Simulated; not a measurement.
These are frozen-core CCSD(T)/cc-pVTZ values and carry that method's errors.

Input:
```yaml
crystal:
  periodic: [false, false, false]
  atoms:
    - { symbol: Cl, position_ang: [0.0, 0.0, 0.0] }
basis:
  gaussian: { orbitals: cc-pVTZ }
correlation:
  method: ccsd_t
magnetization:
  spin_polarized: true
  initial_magnetization: 1
```

Output:

```
WARN dft: RAYON_NUM_THREADS=2 ignored (pool sized by the plan → 2); use --threads N
Functional definition: HF
196 factors; integrals over basis functions are off by at most 1.5e-4 eV
mean field evaluation 1: about -12503.0172 eV, gradient 5.7e0 eV
mean field evaluation 2: about -12503.0196 eV, gradient 5.7e0 eV
mean field evaluation 4: about -12503.2315 eV, gradient 5.2e-1 eV
mean field evaluation 8: about -12503.2356 eV, gradient 4.2e-3 eV
mean field evaluation 16: about -12503.2330 eV, gradient 5.9e-1 eV
mean field evaluation 32: about -12503.2356 eV, gradient 2.6e-3 eV
mean field evaluation 64: about -12503.2356 eV, gradient 4.0e-3 eV
mean field -12503.23561632 eV, -459.4854339022 hartree, gradient 3.9e-6 eV, S^2 0.759299; 4 other end points of the search recorded, 0 dependent functions left out
5 core orbitals not correlated
reference -12503.23561632 eV, -459.4854339022 hartree; 4, 3 occupied and 25, 26 virtual orbitals, 196 factors
second order -4.29743940 eV of doubles, -0.00000000 eV of singles
cycle   1  -4.78249330 eV  change   -4.9e-1 eV  update   3.8e-2
cycle   2  -4.91513560 eV  change   -1.3e-1 eV  update   1.2e-2
cycle   3  -4.92155891 eV  change   -6.4e-3 eV  update   2.6e-3
cycle   4  -4.92111160 eV  change    4.5e-4 eV  update   3.9e-4
cycle   5  -4.92107844 eV  change    3.3e-5 eV  update   9.5e-5
cycle   6  -4.92110391 eV  change   -2.5e-5 eV  update   2.7e-5
cycle   7  -4.92110386 eV  change    5.2e-8 eV  update   7.2e-6
perturbative correction -0.15039659 eV, -0.0055269729 hartree
Total energy: -12508.30711677 eV, -459.6718081062 hartree
```

Cost: very roughly 0.7 core-seconds.
